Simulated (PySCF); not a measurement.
Geometries of 2 isomers of C4H11N, from PySCF 2.14.0, PBE0-D3(BJ)/def2-SVP geometry optimisation, gas phase. One conformer each, no zero-point energy, no frequencies.

Question: Which isomer lies lower at this level?
A.
```xyz
16
angstrom
C     -0.189    0.495   -1.349
C     -0.097   -0.045    0.084
C      0.783   -1.293    0.111
C      0.494    1.025    1.001
N     -1.403   -0.416    0.625
H      0.800    0.768   -1.752
H     -0.827    1.393   -1.386
H     -0.629   -0.260   -2.022
H      0.839   -1.697    1.132
H      1.803   -1.071   -0.239
H      0.369   -2.079   -0.543
H      0.563    0.647    2.031
H     -0.142    1.926    1.011
H      1.497    1.329    0.665
H     -2.024    0.392    0.607
H     -1.837   -1.116    0.025
```
B.
```xyz
16
angstrom
C      2.249   -0.933    0.016
C      1.249    0.166   -0.305
C     -0.176   -0.183    0.091
N     -1.104    0.855   -0.284
C     -2.473    0.579    0.061
H      3.272   -0.640   -0.261
H      2.011   -1.861   -0.528
H      2.252   -1.173    1.091
H      1.546    1.098    0.211
H      1.260    0.399   -1.382
H     -0.205   -0.425    1.180
H     -0.477   -1.115   -0.424
H     -0.809    1.741    0.120
H     -2.830   -0.302   -0.499
H     -2.649    0.368    1.140
H     -3.116    1.426   -0.226
```

Answer: A. That is `CC(C)(C)N`, 9.4 kcal/mol below the other.

```csv
SMILES,atoms numbered as above,E (Eh),relative (kcal/mol),relative (kJ/mol),dipole (D)
CC(C)(C)N,[CH3:1][C:2]([CH3:3])([CH3:4])[NH2:5],-213.39967,0.0,0.0,1.19
CCCNC,[CH3:1][CH2:2][CH2:3][NH:4][CH3:5],-213.38461,9.4,39.5,0.82
```

Cost: of two timed runs behind this (PBE0-D3(BJ)/def2-SVP geometry optimisation; inputs of 16 atoms), the shorter took 31 s of wall time and the longer 32 s, on one thread of Intel Xeon at 2.3 GHz (where recorded). Some hosts were shared, so the times are rough.
